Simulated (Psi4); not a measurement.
**HO2 (hydroperoxy): U-r2SCAN/6-311++G(3df,3pd) (sweep point 9)**

Aim: the vertical doublet–quartet gap of HO2 (hydroperoxy) at U-r2SCAN/6-311++G(3df,3pd) (sweep point 9), from 2 runs. 

The results are computed with Psi4 1.11.

**1. The molecule**

HO2: 3 atoms, total charge 0, spin state doublet. As SMILES, `[O]O`. The shape is that of a PBE0-D4/def2-TZVP optimisation.

Bond lengths: O1–O2 1.309 Å, O2–H3 0.975 Å. Angles: O1–O2–H3 105.8°.

**2. A single-point energy at U-r2SCAN/6-311++G(3df,3pd) (sweep point 9)**

The input, input.in:

```
memory 1600 MB

molecule {
  0 2
  O     -0.67113623     1.78002752    -0.16752422
  O     -0.46211363    -0.67916757    -0.32586437
  H      1.13324986    -1.10085995     0.49338859
  units bohr
  symmetry c1
}

set basis 6-311++G(3df,3pd)
set reference uks
set puream true
set scf_type pk
set dft_radial_points 99
set dft_spherical_points 590
set maxiter 100

e_tot, wfn = energy('r2scan', return_wfn=True)
print_variables()
```

Launch:

```sh
$ psi4 input.in input.out -n 1
```

input.out:

```text
[...]
  Running in c1 symmetry.
[...]
  Nuclear repulsion =   32.530556958490422
[...]
  Multiplicity = 2
[...]
  Nalpha       = 9
  Nbeta        = 8
[...]
    Number of basis functions: 96
[...]
   @UKS iter   1:  -150.83338143550401   -3.02554e-01   4.28124e-03 ADIIS/DIIS
[...]
   @UKS iter   8:  -150.89497914991310   -2.22729e-07   9.50261e-07 DIIS
[...]
   @S^2 Observed:                7.548062354E-01
[...]
    Orbital Energies [Eh]
    ---------------------
    Alpha Occupied:
       1A    -19.084378     2A    -19.039344     3A     -1.178363
       4A     -0.842721     5A     -0.539859     6A     -0.469023
       7A     -0.456634     8A     -0.270778     9A     -0.262071
    Alpha Virtual:
      10A     -0.008116    11A      0.052693    12A      0.118505
      13A      0.159828    14A      0.166412    15A      0.177975
      16A      0.219732    17A      0.229440    18A      0.241699
      19A      0.245270    20A      0.350983    21A      0.375069
      22A      0.462124    23A      0.473388    24A      0.699654
      25A      0.770650    26A      0.820073    27A      0.823159
[...]
  @UKS Final Energy:  -150.89497914991310
   => Energetics <=
    Nuclear Repulsion Energy =             32.5305569584904219
    One-Electron Energy =                -271.7963434269238405
    Two-Electron Energy =                 105.7460851603635490
    DFT Exchange-Correlation Energy =     -17.3752778418432392
    Empirical Dispersion Energy =           0.0000000000000000
    VV10 Nonlocal Energy =                  0.0000000000000000
    Total Energy =                       -150.8949791499130981
[...]
 Multipole Moments:
 ------------------------------------------------------------------------------------
     Multipole            Electronic (a.u.)      Nuclear  (a.u.)        Total (a.u.)
 ------------------------------------------------------------------------------------
 L = 1.  Multiply by 2.5417464519 to convert [e a0] to [Debye]
 Dipole X            :         -0.2078780            0.8880226            0.6801445
 Dipole Y            :          0.2504750           -0.7976444           -0.5471695
 Dipole Z            :          0.0000000           -0.0000000            0.0000000
 Magnitude           :                                                    0.8729210
[...]
```

It took 26 s on 1 thread of Intel Xeon at 2.70GHz, shared host; peak memory 0.73 GiB.

**3. The quartet**

The input, calc.dat:

```
memory 1.6 GB

molecule {
  0 4
  O     -0.67113623     1.78002752    -0.16752422
  O     -0.46211363    -0.67916757    -0.32586437
  H      1.13324986    -1.10085995     0.49338859
  units bohr
  symmetry c1
}

set {
  basis                6-311++G(3df,3pd)
  reference            uks
  puream               true
  scf_type             pk
  dft_radial_points    99
  dft_spherical_points 590
  maxiter              100
}

result = energy("r2scan")
print_variables()
```

Launch:

```sh
$ psi4 -n 1 calc.dat calc.out
```

calc.out:

```text
[...]
  Running in c1 symmetry.
[...]
  Nuclear repulsion =   32.530556958490422
[...]
  Multiplicity = 4
[...]
  Nalpha       = 10
  Nbeta        = 7
[...]
    Number of basis functions: 96
[...]
   @UKS iter   1:  -150.61341760314471   -8.25906e-02   4.58412e-03 ADIIS/DIIS
[...]
   @UKS iter  10:  -150.68256334989226   -4.94014e-08   3.63578e-07 DIIS
[...]
   @S^2 Observed:                3.761986165E+00
[...]
    Orbital Energies [Eh]
    ---------------------
    Alpha Occupied:
       1A    -19.199229     2A    -19.151644     3A     -1.285535
       4A     -0.957640     5A     -0.647993     6A     -0.578387
       7A     -0.565626     8A     -0.436936     9A     -0.373761
      10A     -0.088305
    Alpha Virtual:
      11A     -0.047498    12A      0.067465    13A      0.102770
      14A      0.106630    15A      0.112537    16A      0.160329
      17A      0.176491    18A      0.189785    19A      0.194091
      20A      0.303663    21A      0.317070    22A      0.399069
      23A      0.426529    24A      0.615198    25A      0.688843
[...]
  @UKS Final Energy:  -150.68256334989226
   => Energetics <=
    Nuclear Repulsion Energy =             32.5305569584904219
    One-Electron Energy =                -270.0727343389407906
    Two-Electron Energy =                 104.1482938818470103
    DFT Exchange-Correlation Energy =     -17.2886798512888831
    Empirical Dispersion Energy =           0.0000000000000000
    VV10 Nonlocal Energy =                  0.0000000000000000
    Total Energy =                       -150.6825633498922627
[...]
 Multipole Moments:
 ------------------------------------------------------------------------------------
     Multipole            Electronic (a.u.)      Nuclear  (a.u.)        Total (a.u.)
 ------------------------------------------------------------------------------------
 L = 1.  Multiply by 2.5417464519 to convert [e a0] to [Debye]
 Dipole X            :         -1.4125730            0.8880226           -0.5245504
 Dipole Y            :          1.5815010           -0.7976444            0.7838565
 Dipole Z            :          0.0000000           -0.0000000            0.0000000
 Magnitude           :                                                    0.9431777
[...]
```

Wall time 27 s (1 thread of Intel Xeon at 2.70GHz, shared host); peak memory 0.73 GiB.

**4. What came out**

At U-r2SCAN/6-311++G(3df,3pd) (sweep point 9):

| quantity | value |
| --- | --- |
| doublet: total energy | -150.89498 Eh |
| doublet: dipole moment | 2.22 D |
| doublet: HOMO energy (highest over α and β) | -6.61 eV |
| doublet: LUMO energy (lowest over α and β) | -4.15 eV |
| doublet: ⟨S²⟩ | 0.755 |
| quartet: total energy | -150.68256 Eh |
| quartet: dipole moment | 2.40 D |
| quartet: HOMO energy (highest over α and β) | -2.40 eV |
| quartet: ⟨S²⟩ | 3.762 |
| vertical energy of the quartet above the doublet | 5.780 eV |

**Reading.** At this shape the quartet lies 5.78 eV (133 kcal/mol) above the doublet.
